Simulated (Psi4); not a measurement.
# H2O2P− (SMILES O=[PH2][O-]): a chain of runs

Wanted: a structure relaxation (MP2/6-311G**), then the harmonic vibrations of H2O2P−. 

Program for the calculation: Psi4 1.11.

### Step 1. The system as given

H2O2P− has 5 atoms, charge -1, and is taken as a singlet. SMILES: `O=[PH2][O-]`. The shape comes from GFN2-xTB, which is rough for such elements, and wasn't checked as a minimum. The run starts from this shape.

Bond lengths: O1–P2 1.478 Å, P2–O3 1.478 Å, P2–H4 1.412 Å, P2–H5 1.412 Å. Angles: O1–P2–O3 118.5°, O1–P2–H4 110.1°, O1–P2–H5 110.1°, O3–P2–H4 110.1°, O3–P2–H5 110.1°, H4–P2–H5 95.5°.

### Step 2. A geometry optimisation at MP2/6-311G(d,p) (density fitting, density fitting for correlation) (run 1)

Input file calc.in:

```
memory 1600 MB

molecule molecule1 {
  -1 1
  O     -1.07667146     0.79001890     2.54149267
  P      0.04533453    -0.05557685     0.12681952
  O      2.05437796    -1.99581535     0.19917713
  H     -1.87738621    -0.78950868    -1.57079705
  H      0.85434518     2.05090087    -1.29671117
  units au
}

set {
  basis        6-311G**
  geom_maxiter 60
  freeze_core  true
}

e_tot, wfn = optimize("mp2", return_wfn=True)
```

Run with:

```bash
$ psi4 calc.in calc.out -n 1
```

calc.out:

```text
Psi4 1.11 release

gradient() will perform analytic gradient computation.
    SCF Algorithm Type (re)set to DF.

   => Loading Basis Set <=

    Name: 6-311G**
    Role: ORBITAL
    Keyword: BASIS

         ---------------------------------------------------------
                                   SCF
                              RHF Reference
                        1 Threads,   1525 MiB Core
         ---------------------------------------------------------

  ==> Geometry <==

    Molecular point group: c1
    Full point group: C1

    Geometry (in Bohr), charge = -1, multiplicity = 1:

       Center              X                  Y                   Z               Mass
    ------------   -----------------  -----------------  -----------------  -----------------
         O           -1.323080409276     1.093758561634     1.850888876892    15.994914619570
         P           -0.201074419276     0.248162811634    -0.563784273108    30.973761998420
         O            1.807969010724    -1.692075688366    -0.491426663108    15.994914619570
         H           -2.123795159276    -0.485769018366    -2.261400843108     1.007825032230
         H            0.607936230724     2.354640531634    -1.987314963108     1.007825032230

  Running in c1 symmetry.

  Rotational constants: A =      1.14870  B =      0.31320  C =      0.26301 [cm^-1]
  Rotational constants: A =  34437.23030  B =   9389.35430  C =   7884.73274 [MHz]
  Nuclear repulsion =  117.879278014091781

  Charge       = -1
  Multiplicity = 1
  Electrons    = 34
  Nalpha       = 17
  Nbeta        = 17

  ==> Algorithm <==

  SCF Algorithm Type is DF.
  DIIS enabled.
  MOM disabled.
  Fractional occupation disabled.
  Guess Type is SAD.
  Energy threshold   = 1.00e-10
  Density threshold  = 1.00e-10
  Integral threshold = 1.00e-12

  ==> Primary Basis <==

[... 62 lines left out ...]
   @DF-RHF iter   1:  -491.49996505322372   -4.15698e-01   1.00618e-02 DIIS/ADIIS
[... 9 lines left out ...]
   @DF-RHF iter  11:  -491.72216429343496   -1.89857e-11   1.13497e-08 DIIS
[... 40 lines left out ...]
    Two-Electron Energy =                 313.5442411557132800
[... 148 lines left out ...]
	 Singles Energy            =      -0.0000000000000000 [Eh]
[... 63 lines left out ...]
	Measures of convergence in internal coordinates in au.
[... 117 lines left out ...]
   @DF-RHF iter   6:  -491.72296093491474   -7.07672e-08   1.17374e-06 DIIS
[... 17 lines left out ...]
  @DF-RHF Final Energy:  -491.72296094154365
[... 66 lines left out ...]
    CGRSolver converged.
[... 28 lines left out ...]
	 SCS Total Energy          =    -492.2409434957049257 [Eh]
[... 135 lines left out ...]
   @DF-RHF iter   4:  -491.72246164363844   -4.72573e-07   1.55520e-06 DIIS
[... 12 lines left out ...]
    Final Occupation by Irrep:
[... 60 lines left out ...]
             Iter  Converged  Remaining    Residual
[... 39 lines left out ...]
	 SCS Correlation Energy    =      -0.5185735929017605 [Eh]
[... 146 lines left out ...]
   @DF-RHF iter   3:  -491.72238811475034   -2.00924e-08   9.02999e-07 DIIS
[... 37 lines left out ...]
  @DF-RHF Final Energy:  -491.72238812026069
[... 66 lines left out ...]
    CGRSolver converged.
[... 28 lines left out ...]
	 SCS Total Energy          =    -492.2410339877674232 [Eh]
[... 37 lines left out ...]
	        --- Internal Coordinate Step in ANG or DEG, aJ/ANG or AJ/DEG ---
	-------------------------------------------------------------------------------
	           Coordinate      Previous         Force          Change          New
	           ----------      --------        ------          ------        ------
	               R(1,2)       1.50417        0.00116        0.00010       1.50428
	               R(2,3)       1.50418        0.00113        0.00010       1.50428
	               R(2,4)       1.43979       -0.00014       -0.00005       1.43974
[... 18 lines of this table left out ...]
	           O(5,2,3,4)      67.22863        0.00000        0.00147      67.23010
	-------------------------------------------------------------------------------

	                                 ==> Convergence Check <==

	Measures of convergence in internal coordinates in au.

	Criteria marked as inactive (o), active & met (*), and active & unmet ( ).

	----------------------------------------------------------------------------------------------
	   Step    Total Energy     Delta E     Max Force     RMS Force      Max Disp      RMS Disp
	----------------------------------------------------------------------------------------------
	  Convergence Criteria     1.00e-06 *    3.00e-04 *             o    1.20e-03 *             o
	----------------------------------------------------------------------------------------------
	     4    -492.25495968   -1.51e-06      1.40e-04 *    4.21e-05 o    1.96e-04 *    6.89e-05 o  ~
	----------------------------------------------------------------------------------------------

Next Geometry in Ang
	Fragment 1 (Ang)

	    O  -0.7476441371   0.6240348196   0.9849578531
	    P  -0.0982031649   0.1210538019  -0.2752332267
	    O   0.9873941156  -0.9195708184  -0.3130185588
	    H  -1.1409954897  -0.2920419072  -1.1778942705
	    H   0.3540202097   1.2621338723  -1.0277565123

    Final optimized geometry and variables:
    Molecular point group: c1
    Full point group: C1

    Geometry (in Bohr), charge = -1, multiplicity = 1:

    O           -1.412709737535     1.179141226900     1.861198338331
    P           -0.185572768075     0.228748471882    -0.520091816731
    O            1.865772283492    -1.737616014197    -0.591425595405
    H           -2.156231961055    -0.551939476722    -2.225913907557
    H            0.669059148064     2.385150356927    -1.942177106522

    Psi4 run time: 0:00:05.41

[set-up sections that repeat, and orbital energies of the middle runs, are left out above]
```

On the terminal:

```text
Optimizer: Optimization complete!
```

Run time: 6.6 s. Hardware: 1 thread of Intel Xeon Platinum 8375C at 2.90GHz (Ice Lake), shared host; peak memory 0.25 GiB.

The path in brief:

```
step  energy from the first frame kept (eV)  largest force (eV/Å)
   0                                 0.0000                1.8463
   1                                -0.1074                0.3242
   2                                -0.1105                0.0426
   3                                -0.1106                0.0074
```

After the run. Bond lengths: O1–P2 1.504 Å, P2–O3 1.504 Å, P2–H4 1.440 Å, P2–H5 1.440 Å. Angles: O1–P2–O3 124.3°, O1–P2–H4 108.0°, O1–P2–H5 108.0°, O3–P2–H4 108.0°, O3–P2–H5 108.0°, H4–P2–H5 97.3°.

### Step 3. The harmonic vibrations at MP2/6-311G(d,p) (density fitting, density fitting for correlation) (run 2)

Input file h2o2p.inp:

```
memory 1.6 GB

molecule geom {
  -1 1
  O     -1.16630117     0.87540240     2.55180301
  P      0.06083595    -0.07499189     0.17051188
  O      2.11218090    -2.04135586     0.09917850
  H     -1.90982336    -0.85567933    -1.53530988
  H      0.91546837     2.08141049    -1.25157317
  units au
}

set basis 6-311G**
set t 298.15
set freeze_core true
set rotational_symmetry_number 2

energy_value, wavefunction = frequency("mp2", return_wfn=True)
```

Run with:

```bash
$ psi4 h2o2p.inp h2o2p.out -n 1
```

h2o2p.out, cut to the lines that bear on the results:

```text
[...]
   @DF-RHF iter   5:  -491.72240371268833   -7.46789e-05   2.43513e-05 DIIS
[...]
   @DF-RHF iter  15:  -491.72241312990400    2.27374e-13   3.41820e-11 DIIS
[...]
  Total H, Enthalpy at  298.15 [K]                                                     -492.22442821 [Eh]
[...]
  Total G, Gibbs energy at  298.15 [K]                                                 -492.25326599 [Eh]
[...]
```

Standard output:

```text
Warning: used thermodynamics relations inappropriate for low-frequency modes: ['463.9258']
```

It took 34 s on 1 thread of Intel Xeon Platinum 8375C at 2.90GHz (Ice Lake), shared host; peak memory 0.24 GiB.

### Step 4. Summary of results

| quantity | value |
| --- | --- |
| run 1, MP2/6-311G**: total energy at the end | -492.25496 Eh |
| run 1, MP2/6-311G**: correlation energy (7 core orbitals frozen) | -532.6 mEh |
| run 2, MP2/6-311G**: correlation energy | -532.6 mEh |
| run 2, MP2/6-311G**: lowest harmonic wavenumber | 464 cm⁻¹ |
| run 2, MP2/6-311G**: highest harmonic wavenumber | 2285 cm⁻¹ |
| run 2, MP2/6-311G**: zero-point energy | 69.1 kJ/mol |
| run 2, MP2/6-311G**: ideal-gas entropy at 298.15 K (symmetry number 2 as used) | 60.7 cal/(mol K) |

In words: The optimisation (run 1, MP2/6-311G**) took 4 steps and changed the energy by -0.111 eV. All 9 modes are real, so the shape is a minimum at this level.
